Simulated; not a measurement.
A geometry relaxed with PBE0-D4/def2-TZVP, charge 0, multiplicity 2:

```xyz
5

C      0.0021    -0.0327    -0.0425
O     -0.0158     1.3139     0.1077
H      0.9367    -0.4117    -0.4816
H     -0.0437    -0.4429     0.9859
H     -0.8793    -0.4267    -0.5694
```

### Question
Write the SMILES and the bond lengths and angles.

### Answer
`C[O]`
Bonds (Å): C1–O2 1.355, C1–H3 1.100, C1–H4 1.108, C1–H5 1.100. Bond angles (°): O2–C1–H3 113.4, O2–C1–H4 105.3, O2–C1–H5 113.5, H3–C1–H4 106.1, H3–C1–H5 111.5, H4–C1–H5 106.2.
